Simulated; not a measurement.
Input (r2SCAN0/def2-TZVPD):

Input:
```yaml
crystal:
  periodic: [false, false, false]
  atoms:
    - {symbol: C, position_ang: [-0.00000000, -0.00000000, 0.00000000]}
    - {symbol: C, position_ang: [-0.00517784, -0.00003491, 1.30012584]}
    - {symbol: C, position_ang: [0.00517784, 0.00003491, -1.30012584]}
    - {symbol: H, position_ang: [-0.01084802, 0.92621741, 1.86315371]}
    - {symbol: H, position_ang: [-0.00399217, -0.92631746, 1.86313127]}
    - {symbol: H, position_ang: [0.93368018, 0.00347788, -1.85945350]}
    - {symbol: H, position_ang: [-0.91884000, -0.00337783, -1.86683148]}
basis:
  gaussian:
    orbitals: def2-TZVPD
hamiltonian:
  xc: {name: r2SCAN0}
output: {forces: true}
```

End of the output:

```
Functional definition: r2SCAN0
integrals: 0.04 GiB planned
726 factors; their error is unknown
mean field: 0.50 GiB planned
mean field evaluation 1: about -3168.1100 eV, gradient 4.6e1 eV
mean field evaluation 2: about -3169.3424 eV, gradient 3.9e1 eV
mean field evaluation 4: about -3173.0810 eV, gradient 2.6e0 eV
mean field evaluation 8: about -3173.0960 eV, gradient 3.8e-2 eV
mean field evaluation 16: about -3173.0960 eV, gradient 3.8e-5 eV
mean field -3173.09596691 eV, -116.6091259823 hartree, gradient 3.8e-5 eV, S^2 0.000000; 0 other end points of the search recorded, 0 dependent functions left out
the calculation of the forces begins
reference -3173.09597484 eV, -116.6091262736 hartree; 11, 11 occupied and 136, 136 virtual orbitals, 726 factors
Total energy: -3173.09597484 eV, -116.6091262736 hartree
Atom 0 at    -0.000000    -0.000000     0.000000 Å, force    -0.000000    -0.000000     0.000007 eV/Å
Atom 1 at    -0.005178    -0.000035     1.300126 Å, force     0.000698     0.000005    -0.175313 eV/Å
Atom 2 at     0.005178     0.000035    -1.300126 Å, force    -0.000698    -0.000005     0.175310 eV/Å
Atom 3 at    -0.010848     0.926217     1.863154 Å, force     0.000722    -0.089733    -0.097805 eV/Å
Atom 4 at    -0.003992    -0.926317     1.863131 Å, force     0.000057     0.089738    -0.097802 eV/Å
Atom 5 at     0.933680     0.003478    -1.859454 Å, force    -0.090122    -0.000335     0.097444 eV/Å
Atom 6 at    -0.918840    -0.003378    -1.866831 Å, force     0.089343     0.000329     0.098159 eV/Å
Dipole moment:     0.000000     0.000000    -0.000001 e Å
```
